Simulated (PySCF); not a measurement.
1,3-dithiolane, C3H6S2.
SMILES with atom numbers: `[CH2:1]1[CH2:2][S:3][CH2:4][S:5]1` (hydrogens: H6, H7 on C1; H8, H9 on C2; H10, H11 on C4)

The closed-shell ground state was solved at several levels (PySCF, density fitting, gas phase, non-relativistic). One conformer (not necessarily the lowest) at the PBE0-D3(BJ)/def2-SVP geometry, without solvent, vibrations or thermal averaging.

| level | basis functions | total energy (Eh) | HOMO (eV) | LUMO (eV) | gap (eV) | dipole (D) |
| --- | --- | --- | --- | --- | --- | --- |
| PBE0/pcSseg-1 | 129 | -913.8368 | -6.51 | 0.02 | 6.53 | 1.12 |
| PBE0/def2-SVPD | 162 | -913.5740 | -6.50 | -0.23 | 6.27 | 1.13 |

**Question.** Estimate the row for PBE/pcSseg-2, a basis of 278 functions; the other rows only guide the guess.

**Answer.** Total energy -913.8991 Eh, HOMO -5.25 eV, LUMO -1.15 eV, gap 4.10 eV, dipole 1.07 D.

**Question.** Over all these levels, which gives the widest orbital gap and which the narrowest?

**Answer.** PBE0/pcSseg-1 (global hybrid, 25 % exact exchange) has the widest, 6.53 eV, and PBE/pcSseg-2 (GGA) the narrowest, 4.10 eV. Functional and basis both differ between the two, so the spread mixes both effects.

**Question.** How far do the dipole and the HOMO energy spread over the levels?

**Answer.** The dipole runs from 1.07 to 1.13 D (mean 1.11 D) and the HOMO from -6.51 to -5.25 eV.

Wall-clock times with 11 atoms in the input: PBE0/pcSseg-1 NMR shielding, 8.2 s; PBE/pcSseg-2 NMR shielding, 37 s; TDDFT PBE0/def2-SVPD, 42 s. They ran on one thread of Arm Neoverse V2. Each time covers all that its run computed. The hosts were shared with other jobs, which can slow a run.
